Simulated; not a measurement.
Frontier orbitals of `C=CSC=O`.

Z-matrix (Å, degrees):
```
C
C 1 1.326
H 1 1.083 2 120.0
H 1 1.084 2 122.7 3 180.0
S 2 1.744 1 123.2 3 -180.0
H 2 1.085 1 123.3 3 0.0
C 5 1.762 2 100.5 1 -180.0
O 7 1.197 5 126.5 2 0.1
H 7 1.104 5 110.0 2 -179.9
```

Total charge 0; spin multiplicity 1. The structure was optimised at the PBE0-D4/def2-TZVP level. It is one conformer, not always the lowest. Basis def2-TZVPP.

```tsv
functional	HOMO (eV)	LUMO (eV)
ωB97X-V	-9.29	1.04
```

Give HOMO and LUMO (eV) with LDA (SPW92), PBE, revPBE, BLYP, r2SCAN, B97M-V, PBE0, B3LYP, r2SCANh, r2SCAN0, HSE06 (plane-wave form), BHLYP, CAM-B3LYP, LC-ωPBE, ωB97M-V, HF. (Estimate.)

The calculation gave: 
```tsv
functional	HOMO	LUMO
LDA (SPW92)	-6.28	-2.51
PBE	-6.09	-2.25
revPBE	-6.03	-2.15
BLYP	-5.93	-2.10
r2SCAN	-6.29	-2.07
B97M-V	-6.29	-1.95
PBE0	-7.12	-1.24
B3LYP	-6.91	-1.46
r2SCANh	-6.67	-1.70
r2SCAN0	-7.26	-1.14
HSE06 (plane-wave form)	-6.73	-1.62
BHLYP	-8.01	-0.06
CAM-B3LYP	-8.35	-0.07
LC-ωPBE	-9.65	1.09
ωB97M-V	-9.17	0.96
HF	-9.38	2.82
```

B3LYP here is the variant with VWN-RPA as its local correlation; programs differ in this. LC-ωPBE has ω = 0.4 bohr⁻¹. Positive LUMOs are unbound and depend on the basis.

Wall times of runs on this molecule (9 atoms): LC-wPBE/def2-TZVPP single point, 3.8 s; PBE0-D4/def2-TZVPP single point, 4.4 s; wB97X-V/def2-TZVPP single point, 12 s; wB97M-V/def2-TZVPP single point, 17 s; PBE0-D4/def2-TZVP relaxation, 41 s; PBE0-D4/def2-TZVP vibrational analysis, 3.2 min. They ran on 2 threads of Arm Neoverse V1. The hosts were shared, and the program was a development build.
